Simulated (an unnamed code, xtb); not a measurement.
C3H7F: which of two isomers lies lower

Structure I: `CCCF`, a singlet. Structure II: `CC(C)F`, a singlet. Both are isolated molecules in the gas phase, relaxed with B3LYP/def2-SVP, each in the lowest conformer that the search found.

Runs give these differences E(II) − E(I): GFN2-xTB −2.8 kcal/mol; HF/STO-3G −2.6 kcal/mol (at GFN2-xTB geometries); r2SCAN-D4/def2-SVP −4.8 kcal/mol (at GFN2-xTB geometries).

**Question.** Estimate E(II) − E(I) at the level CCSD(T)/def2-SVP + ΔMP2/def2-TZVPP.

**Answer.** Calculated at CCSD(T)/def2-SVP + ΔMP2/def2-TZVPP: E(II) − E(I) = −4.3 kcal/mol, so structure II lies lower.

How the difference moves with the method:

| level | geometry | E(II) − E(I) (kcal/mol) | departure from the last row (kcal/mol) | job, with rough time for the two |
| --- | --- | --- | --- | --- |
| GFN2-xTB | GFN2-xTB | −2.8 | +1.5 | optimisation |
| HF/STO-3G | GFN2-xTB | −2.6 | +1.6 | single point, 0.24 s |
| r2SCAN-D4/def2-SVP | GFN2-xTB | −4.8 | −0.5 | single point, 1.9 s |
| B3LYP/def2-SVP | B3LYP/def2-SVP | −4.0 | +0.2 | optimisation, 15 s |
| HF/def2-SVP | B3LYP/def2-SVP | −3.7 | +0.6 | part of the CCSD(T) run |
| MP2/def2-SVP | B3LYP/def2-SVP | −4.0 | +0.3 | part of the CCSD(T) run |
| CCSD(T)/def2-SVP | B3LYP/def2-SVP | −3.9 | +0.3 | single point |
| CCSD(T)/def2-SVP + ΔMP2/def2-TZVPP | B3LYP/def2-SVP | −4.3 |  | single point, 13 s |

As drawn, both hold the same kinds of bond in the same numbers. Structure I has 1 methyl group, II 2.

None of the levels shown reverses the order. The largest departure from CCSD(T)/def2-SVP + ΔMP2/def2-TZVPP is that of HF/STO-3G, 1.6 kcal/mol. The last row adds to CCSD(T) the change of the MP2 difference between the two basis sets, here −0.3 kcal/mol.

With harmonic frequencies from B3LYP/def2-SVP (ideal gas, rigid rotor, one conformer each, 298.15 K, 1 atm): on the last row, ΔE + ΔZPE = −4.8, ΔH = −4.8, ΔG = −4.7 kcal/mol.

Tabulated enthalpies of formation at 298 K are −285.9 kJ/mol for I (CRC Handbook of Chemistry and Physics) and −293.5 kJ/mol for II (CRC Handbook of Chemistry and Physics), a difference of −1.8 kcal/mol. Calculated less tabulated ΔH, with the same thermal term: GFN2-xTB −1.4, HF/STO-3G −1.3, r2SCAN-D4/def2-SVP −3.5, B3LYP/def2-SVP −2.7, HF/def2-SVP −2.4, MP2/def2-SVP −2.7, CCSD(T)/def2-SVP −2.6, CCSD(T)/def2-SVP + ΔMP2/def2-TZVPP −3.0 kcal/mol. Handbook values carry no stated uncertainty, so the miss of the last row may lie with the table, the conformer or the calculation. The tabulated value for II is in doubt: an AI review judged that it may be dated, estimated or meant for another form of the compound.

The correlated steps freeze 4 core orbitals. Mirror images aren't counted in ΔG. Run with the unnamed code, xtb 6.7.1; the last row on 2 threads of Intel(R) Xeon(R) Platinum 8488C (Sapphire Rapids) on a shared host.
